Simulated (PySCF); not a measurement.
F$_{2}$, charge -1, doublet, at the geometry of the source list (a state made from the parent by changing its charge; the spin is typed, not shown lowest) (in this run its highest filled SCF level lies above zero, so its values depend strongly on the basis, on diffuse functions most of all). Base run: PySCF with DF-HF/3-21G.

The PySCF input:
```python
from pyscf import gto, scf

mol = gto.M(
    atom='''
F     0.70100000    0.00000000    0.00000000
F    -0.70100000    0.00000000    0.00000000
''',
    basis='3-21g',
    charge=-1,
    spin=1,
    verbose=3,
)

mf = scf.UHF(mol)
mf = mf.density_fit(auxbasis='def2-universal-jkfit')
mf.kernel()
```

The base run was repeated with changes; each row names its change, and settings that it needs were set with it.

| change | basis functions | E (Eh) | HOMO (eV) |
|---|---|---|---|
| base | 18 | -197.56176 | 0.67 |
| basis = cc-pVDZ | 28 | -198.65801 | -1.40 |
| basis = def2-SV(P) | 28 | -198.48126 | -1.54 |
| basis = def2-SVP | 28 | -198.48126 | -1.54 |
| basis = pcseg-1 | 28 | -198.60807 | -2.16 |
| basis = 6-31G** | 28 | -198.63252 | -1.19 |
| basis = 6-311G** | 36 | -198.71131 | -1.90 |
| basis = 6-311++G** | 44 | -198.74150 | -2.96 |
| basis = pc-2 | 60 | -198.75574 | -2.66 |
| basis = def2-TZVP | 62 | -198.75820 | -2.51 |
| basis = def2-TZVPP | 62 | -198.75820 | -2.51 |
| basis = def2-TZVPD | 80 | -198.76658 | -2.81 |
| basis = def2-QZVPP | 114 | -198.77031 | -2.71 |

Totals compare only among sets that treat the same electrons; sets with core potentials leave the core out.

Open shells are given as the SCF converged; they aren't shown to be the lowest states, and a large step between rows can be another state.
